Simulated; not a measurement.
The same path of FH₃OSi (6 atoms, charge 0, multiplicity 1) was run 3 times with different band settings. Lost on the way: Si1–F2, Si1–H3. Made: F2–H3.

Theory: RKS B3LYP-D4/def2-SVP.

Relaxed end points:

```xyz
6
Properties=species:S:1:pos:R:3
Si 0.153 0.027 0.166
F 0.300 0.174 1.779
H 1.510 -0.310 -0.339
H -0.380 1.294 -0.378
O -0.953 -1.142 -0.209
H -0.737 -2.059 0.000
```

```xyz
6
Properties=species:S:1:pos:R:3
Si -0.016 -0.027 -0.761
F 1.247 0.124 1.388
H 2.032 0.011 0.897
H -1.068 0.903 -0.113
O -0.745 -1.506 -0.458
H -1.557 -1.520 0.066
```

Common settings: movable images 7; climbing image yes; optimiser quadratic models (default); start path through a guess of the saddle point; force threshold 0.05 eV/Å; iteration limit 60; end points relaxed.

| run | spring |
| --- | --- |
| 1 | 5.0 eV/Å² |
| 2 | 50.0 eV/Å² |
| 3 | 0.5 eV/Å² |

(1) What does each run give, and how far can it be trusted?

Answers

(1) Run 1: converged after 11 iterations, highest image 3.618 eV above the first end. The profile has 2 maxima (images 1, 6) with wells between them (image 3): this band takes more than one step, which may be the mechanism or a detour left from its start path. Neighbouring images differ by up to 1.7 eV, so the band resolves the path poorly. A vibrational analysis at the climbing image gives one clearly imaginary mode, 1206i cm⁻¹: a first-order saddle point.
Run 2: converged after 12 iterations, highest image 3.618 eV above the first end. The profile has 2 maxima (images 1, 6) with wells between them (image 3): this band takes more than one step, which may be the mechanism or a detour left from its start path. Neighbouring images differ by up to 1.7 eV, so the band resolves the path poorly. Another band between the same ends (7 images) ends at a top of the same energy, where a vibrational analysis finds 1 clearly imaginary mode.
Run 3: converged after 11 iterations, highest image 3.618 eV above the first end. The profile has 2 maxima (images 1, 6) with wells between them (image 3): this band takes more than one step, which may be the mechanism or a detour left from its start path. Neighbouring images differ by up to 1.7 eV, so the band resolves the path poorly. Another band between the same ends (7 images) ends at a top of the same energy, where a vibrational analysis finds 1 clearly imaginary mode.
The orbitals stay closed-shell, which can raise the energy where a bond breaks towards radicals; this wasn't checked here.

Wall-clock times: B3LYP-D4/def2-SVP relaxation (2 runs, 6 atoms), 4.4 to 4.7 s each; B3LYP-D4/def2-SVP vibrational analysis, 15 s; B3LYP-D4/def2-SVP path search (3 runs, 6 atoms), 47 to 51 s each. They ran on one thread of AMD EPYC 9R45 (Zen 5). Launch command: `dft run input.yaml --threads 1 --pin off --max-ram 2048MiB --backend cpu --events-out ev --progress --plain --runs-dir out`. Each time covers all that its run computed. The hosts were shared, and the program was a development build.
